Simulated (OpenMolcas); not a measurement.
# C2H2O2 (SMILES O=C=CO): levels of theory compared

Aim: a comparison of 6 runs (HF/STO-3G, HF/3-21G, HF/def2-SVP, B3LYP/6-31G*, MP2/def2-SVP, MP2/def2-TZVP) of C2H2O2. 

Program for the calculation: OpenMolcas 26.06.

2 further runs of the same task are left out: 2 set aside as unsound or not needed.

**1. The structure to begin with**

C2H2O2: 6 atoms, total charge 0, spin state singlet. SMILES: `O=C=CO`. The coordinates come from a GFN2-xTB relaxation. This is one conformer, not always the lowest.

Bond lengths: O1–C2 1.167 Å, C2–C3 1.301 Å, C3–O4 1.391 Å, C3–H5 1.080 Å, O4–H6 0.961 Å. Angles: O1–C2–C3 175.6°, C2–C3–O4 123.7°, C2–C3–H5 117.4°, O4–C3–H5 118.9°, C3–O4–H6 108.4°.

**2. Energy and forces at HF/STO-3G (run 1)**

Contents of job.inp:

```
* C2H2O2 Hartree-Fock

&GATEWAY
 BASLIB = $CurrDir
 COORD
 6
 angstrom
 O        0.838380      -2.099870       0.625560
 C        0.456490      -1.045510       0.301260
 C        0.125430       0.150880      -0.086550
 O       -1.163980       0.664800       0.008220
 H        0.904150       0.770100      -0.507530
 H       -1.160480       1.559610      -0.340970
 BASIS = STO-3G
 GROUP = NoSym

&SEWARD

&SCF
 THRESHOLDS = 1e-10 1e-07 1e-07 1e-05
 PRORBITALS = 1 1

&ALASKA
```

The basis set STO-3G is read from a file made from the Basis Set Exchange's data (not shown).

Started as:

```console
$ export MOLCAS_MEM=1860
$ pymolcas job.inp > job.log
```

The program printed:

```text
--- Start Module: gateway ---
[...]
--- Stop Module: gateway /rc=_RC_ALL_IS_WELL_ ---
[...]
      Basis functions           22
[...]
--- Start Module: scf ---
[...]
       Convergence after  15 Iterations
[...]
::    Total SCF energy                               -223.5426025702
[...]
      Total spin, S                                     0.0000000000
[...]
      Total electronic charge=   30.000000
      Total            charge=   -0.000000
[...]
      Dipole Moment (debye):
      Origin of the operator (angstrom)=    0.0261   -0.5403    0.2044
                   X=  6.6160E-01               Y=  1.8533E+00               Z= -8.7731E-01           Total=  2.1546E+00
      Quadrupole Moment (debye*angstrom):
[...]
--- Stop Module: scf /rc=_RC_ALL_IS_WELL_ ---
--- Start Module: alaska ---
[...]
 *              Molecular gradients               *
 **************************************************
  Irreducible representation: a
 ------------------------------------------------------------------------------------------
                              X                       Y                       Z
 ------------------------------------------------------------------------------------------
  O1               -1.59081141409665E-02    4.93460228714895E-02   -1.55404076807013E-02
  C2                1.67738289319434E-02   -4.37622318413593E-02    1.30744766378733E-02
  C3               -2.30586517675999E-02   -9.49260933836271E-03    9.12558061389079E-03
  O4                3.82394158691515E-02    3.43526927783464E-02   -2.21480928899347E-02
  H5               -3.72390566766478E-03    8.58986332650247E-05    7.81387886884755E-04
  H6               -1.23225732249054E-02   -3.05297731033756E-02    1.47070554319910E-02
 ------------------------------------------------------------------------------------------
--- Stop Module: alaska /rc=_RC_ALL_IS_WELL_ ---
[...]
```

Run time: 2 s. Hardware: 1 thread of Arm Neoverse V1, shared host; peak memory 0.37 GiB.

**3. Energy and forces at HF/3-21G (run 2)**

Contents of calc.inp:

```
* C2H2O2 Hartree-Fock
>>> EXPORT MOLCAS_PRINT=2
&GATEWAY
BasLib=$CurrDir
Coord
6
angstrom
O        0.838380      -2.099870       0.625560
C        0.456490      -1.045510       0.301260
C        0.125430       0.150880      -0.086550
O       -1.163980       0.664800       0.008220
H        0.904150       0.770100      -0.507530
H       -1.160480       1.559610      -0.340970
Basis=3-21G
Group=NoSym
&SEWARD
&SCF
Thresholds=1e-10 1e-07 1e-07 1e-05
PrOrbitals=1 2
&ALASKA
```

The basis set 3-21G is read from a file made from the Basis Set Exchange's data (not shown).

Started as:

```console
$ export MOLCAS_MEM=1860
$ pymolcas calc.inp > calc.log
```

The program printed:

```text
--- Start Module: gateway ---
[...]
--- Stop Module: gateway /rc=_RC_ALL_IS_WELL_ ---
[...]
      Basis functions           40
[...]
--- Start Module: scf ---
[...]
       Convergence after  15 Iterations
[...]
::    Total SCF energy                               -225.2812261341
[...]
      Total spin, S                                     0.0000000000
[...]
      Total electronic charge=   30.000000
      Total            charge=   -0.000000
[...]
      Dipole Moment (debye):
      Origin of the operator (angstrom)=    0.0261   -0.5403    0.2044
                   X=  7.8522E-01               Y=  3.1106E+00               Z= -1.3959E+00           Total=  3.4987E+00
      Quadrupole Moment (debye*angstrom):
[...]
--- Stop Module: scf /rc=_RC_ALL_IS_WELL_ ---
--- Start Module: alaska ---
[...]
 *              Molecular gradients               *
 **************************************************
  Irreducible representation: a
 ------------------------------------------------------------------------------------------
                              X                       Y                       Z
 ------------------------------------------------------------------------------------------
  O1                1.04594236305111E-03    2.43224369489781E-03   -1.03831860926906E-03
  C2                3.04668964640498E-03   -9.06288531414834E-03    2.49673024519170E-03
  C3               -2.18236323352663E-02    2.75565216597151E-03    4.21466197739484E-03
  O4                1.01791878248925E-02   -3.80742505841081E-05   -2.35207931450154E-03
  H5                3.49384579892043E-03    6.47144217302520E-03   -3.39130140729660E-03
  H6                4.05796670198556E-03   -2.55837846917384E-03    7.03071084791063E-05
 ------------------------------------------------------------------------------------------
--- Stop Module: alaska /rc=_RC_ALL_IS_WELL_ ---
[...]
```

Wall time 2.2 s (1 thread of Arm Neoverse V1, shared host); peak memory 0.37 GiB.

Run 3 isn't shown in full; the table further down has it.

**4. Energy and forces at B3LYP/6-31G(d) (spherical functions) (run 4)**

Contents of struct.xyz:

```xyz
6

O      0.838380    -2.099870     0.625560
C      0.456490    -1.045510     0.301260
C      0.125430     0.150880    -0.086550
O     -1.163980     0.664800     0.008220
H      0.904150     0.770100    -0.507530
H     -1.160480     1.559610    -0.340970
```

Contents of test.input:

```
&GATEWAY
 BasLib = $CurrDir
 Coord = struct.xyz
 Basis = 6-31Gs
 Group = NoSym

&SEWARD
 GridInput
 Grid=UltraFine
 End of Grid

&SCF
 KSDFT = B3LYP
 Thresholds = 1e-10 1e-07 1e-07 1e-05
 PrOrbitals = 1 2

&ALASKA
```

The basis set 6-31G* is read from a file made from the Basis Set Exchange's data (not shown).

Started as:

```console
$ export MOLCAS_MEM=1860
$ pymolcas test.input > test.log
```

The program printed:

```text
--- Start Module: gateway ---
[...]
--- Stop Module: gateway /rc=_RC_ALL_IS_WELL_ ---
[...]
      Basis functions           60
[...]
--- Start Module: scf ---
[...]
       Convergence after  16 Iterations
[...]
::    Total KS-DFT energy                            -227.7778313105
[...]
      Total spin, S                                     0.0000000000
[...]
      Total electronic charge=   30.000000
      Total            charge=   -0.000000
[...]
      Dipole Moment (debye):
      Origin of the operator (angstrom)=    0.0261   -0.5403    0.2044
                   X=  4.6818E-01               Y=  2.6974E+00               Z= -1.1609E+00           Total=  2.9737E+00
      Quadrupole Moment (debye*angstrom):
[...]
--- Stop Module: scf /rc=_RC_ALL_IS_WELL_ ---
[...]
--- Start Module: alaska ---
[...]
 *              Molecular gradients               *
 **************************************************
  Irreducible representation: a
 ------------------------------------------------------------------------------------------
                              X                       Y                       Z
 ------------------------------------------------------------------------------------------
  O1               -6.62075468559120E-03    2.20357922192314E-02   -6.99330386739483E-03
  C2                6.00961967671898E-04    1.42787631720465E-03   -8.20276118155050E-04
  C3                7.84595680594036E-03   -2.69945650933590E-02    8.80744150289825E-03
  O4                4.70808116319610E-03    8.57391126747675E-03   -4.43468578654649E-03
  H5               -4.09325586636111E-03   -4.76512091887926E-04    1.10076453057895E-03
  H6               -2.44098938483656E-03   -4.56650261862501E-03    2.34005973860207E-03
 ------------------------------------------------------------------------------------------
--- Stop Module: alaska /rc=_RC_ALL_IS_WELL_ ---
[...]
```

Wall time 18 s (1 thread of Arm Neoverse V1, shared host); peak memory 0.39 GiB.

Run 5 isn't shown in full; the table further down has it.

**5. A single-point energy at MP2/def2-TZVP (run 6)**

Contents of run.inp:

```
&gateway
 baslib=$CurrDir
 coord
 6
 angstrom
 O        0.838380      -2.099870       0.625560
 C        0.456490      -1.045510       0.301260
 C        0.125430       0.150880      -0.086550
 O       -1.163980       0.664800       0.008220
 H        0.904150       0.770100      -0.507530
 H       -1.160480       1.559610      -0.340970
 basis=def2-TZVP
 group=NoSym

&seward

&scf
 thresholds=1e-10 1e-07 1e-07 1e-05
 prorbitals=1 1

&mbpt2
 frozen=4
```

The basis set def2-TZVP is read from a file made from the Basis Set Exchange's data (not shown).

Started as:

```console
$ export MOLCAS_MEM=1860
$ pymolcas run.inp > run.log
```

The program printed:

```text
--- Start Module: gateway ---
[...]
--- Stop Module: gateway /rc=_RC_ALL_IS_WELL_ ---
[...]
      Basis functions          136
[...]
--- Start Module: scf ---
[...]
       Convergence after  15 Iterations
[...]
::    Total SCF energy                               -226.6507810483
[...]
      Total spin, S                                     0.0000000000
[...]
      Total electronic charge=   30.000000
      Total            charge=   -0.000000
[...]
      Dipole Moment (debye):
      Origin of the operator (angstrom)=    0.0261   -0.5403    0.2044
                   X=  4.2722E-01               Y=  3.0303E+00               Z= -1.2813E+00           Total=  3.3177E+00
      Quadrupole Moment (debye*angstrom):
[...]
--- Stop Module: scf /rc=_RC_ALL_IS_WELL_ ---
[...]
--- Start Module: mbpt2 ---
[...]
WARNING!
Default frozen orbitals as non valence orbitals is overwritten by user input.
Default values:   4
[...]
       Reference weight ( Cref**2 )         =        0.82425
::    Total MBPT2 energy                             -227.4130852529
[...]
      Total MBPT2 calculations                           1.17      1.33
--- Stop Module: mbpt2 /rc=_RC_ALL_IS_WELL_ ---
[...]
```

Run time: 30 s. Hardware: 1 thread of Arm Neoverse V1, shared host; peak memory 1 GiB.

**6. The series**

```
run                               level  integration grid      task  energy (Eh)  dipole moment (D) of the reference  HOMO energy (eV)  LUMO energy (eV)  wall time
  1                           HF/STO-3G                 –  gradient  -223.542603                                2.15             -6.34              6.95        2 s
  2                            HF/3-21G                 –  gradient  -225.281226                                3.50             -8.91              3.11      2.2 s
  3                         HF/def2-SVP                 –  gradient  -226.376161                                3.32             -9.24              2.74      4.2 s
  4  B3LYP/6-31G* (spherical functions)         UltraFine  gradient  -227.777831                                2.97             -5.54             -1.49       18 s
  5                        MP2/def2-SVP                 –    energy  -226.991703                                3.32             -9.24              2.74      3.9 s
  6                       MP2/def2-TZVP                 –    energy  -227.413085                                3.32             -9.29              2.39       30 s
```

**7. Summary of results**

| quantity | value |
| --- | --- |
| run 6: total energy | -227.41309 Eh |
| run 6: dipole moment (mean-field density) | 3.32 D |
| run 6: HOMO energy (Hartree–Fock orbitals) | -9.29 eV |
| run 6: LUMO energy (Hartree–Fock orbitals) | 2.39 eV |
| run 6: HOMO–LUMO gap (Hartree–Fock orbitals) | 11.69 eV |
| run 6: correlation energy (4 core orbitals frozen) | -762.3 mEh |

What this shows: Over runs 1, 2, 3, 4 the dipole moment (its size) runs from 2.15 D (HF/STO-3G) to 3.50 D (HF/3-21G). Over runs 1, 2, 3, 4 the HOMO–LUMO gap runs from 4.05 eV (B3LYP/6-31G*) to 13.29 eV (HF/STO-3G). The two ends differ in method and basis. In run 1 the basis is minimal, so the values are rough. All runs together took 60 s, the longest 30 s.
